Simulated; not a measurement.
Input file:

```yaml
crystal:
  periodic: [false, false, false]
  atoms:
    - { symbol: Al, position_ang: [0.0, 0.0, 0.0] }
    - { symbol: H, position_ang: [0.0, 0.0, 1.81] }
    - { symbol: H, position_ang: [1.351, 0.0, -0.78] }
    - { symbol: H, position_ang: [-1.351, 0.0, -0.78] }
    - { symbol: O, position_ang: [0.0, 0.0, 3.12] }
    - { symbol: H, position_ang: [-0.5144, -0.8011, 3.4571] }
magnetization:
  spin_polarized: true
  initial_magnetization: 1
basis:
  gaussian: { orbitals: "6-31G*" }
hamiltonian:
  xc: revpbe
  dispersion: d4
relax:
  f_tol: 0.15
  max_steps: 25
  restrain:
    - { distance: [1, 4], at: 2.21, k: 30.0 }
    - { distance: [0, 1], at: 1.56, k: 30.0 }
```

Run as:

```bash
$ dft run input.yaml --threads 1 --pin off --max-ram 2048MiB --backend cpu --events-out ev --progress --plain --runs-dir out
```

Hardware: 1 thread of Arm Neoverse V1, with other jobs on the host.

Question: Roughly how long does this run take, and how much memory?

Answer: 38 s, with a peak of 0.12 GiB, for 22 ionic steps.
